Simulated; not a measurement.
C₃H₄, charge -1, doublet, at the geometry of the source list (a state made from the parent by changing its charge; the spin is typed, not shown lowest) (a gas-phase anion, which may not be bound at this level); MP2/6-31G.

A correct input:

Input for the program:
Input:
```yaml
crystal:
  periodic: [false, false, false]
  atoms:
    - {symbol: C, position_ang: [-0.93900000, -0.09200000, -0.12490000]}
    - {symbol: C, position_ang: [0.48700000, 0.04770000, 0.06480000]}
    - {symbol: C, position_ang: [1.66740000, 0.16340000, 0.22180000]}
    - {symbol: H, position_ang: [-1.14820000, -0.96760000, -0.73910000]}
    - {symbol: H, position_ang: [-1.33630000, 0.79290000, -0.62170000]}
    - {symbol: H, position_ang: [-1.43260000, -0.20900000, 0.83960000]}
    - {symbol: H, position_ang: [2.70170000, 0.26470000, 0.35940000]}
basis:
  gaussian:
    orbitals: 6-31G
total_charge: -1
magnetization: {spin_polarized: true, initial_magnetization: 1}
correlation: {method: mp2}
```

It converges to -115.87887 Eh.

Edit:
```diff
 crystal:
-  periodic: [false, false, false]
+  periodic: [true, true, true]
   atoms:
```

Problem. Predict the outcome of the edited job.

Solution. periodic was left true beside a Gaussian basis. The program stops before any SCF cycle: `Error: YAML parse error: error: line 2 column 3: crystal: missing field 'lattice' (a structure is typed as 'lattice' and 'atoms', a molecule's as 'atoms' in Å alone, or read from a run's directory, 'checkpoint')`.

Edit:
```diff
   atoms:
-    - {symbol: C, position_ang: [-0.93900000, -0.09200000, -0.12490000]}
+    - {symbol: C, position: [-0.93900000, -0.09200000, -0.12490000]}
```

Problem. What happens when this is run?

Solution. position was typed without its unit. The program stops before any SCF cycle: `Error: invalid value for 'crystal.atoms': an atom of a molecule in open space has symbol and position_ang alone`.

Edit:
```diff
 magnetization: {spin_polarized: true, initial_magnetization: 1}
-correlation: {method: mp2}
+correlation: {method: mp2, frozen_orbitals: {"C": 0}}
```

Problem. Predict the outcome of the edited job.

Solution. frozen_orbitals names only one element. The program stops before any SCF cycle: `Error: "frozen_orbitals" has no count for H`.

Edit:
```diff
 total_charge: -1
-magnetization: {spin_polarized: true, initial_magnetization: 1}
+magnetization: {spin_polarized: true, initial_magnetization: 3}
 correlation: {method: mp2}
```

Problem. What happens when this is run?

Solution. 3 unpaired electrons were typed, another state of the same parity. The run ends without an error, but with the wrong result: -115.66121 Eh against -115.87887 Eh for the correct input (136.6 kcal/mol). Signs: <S^2> 3.80 in place of 0.76.
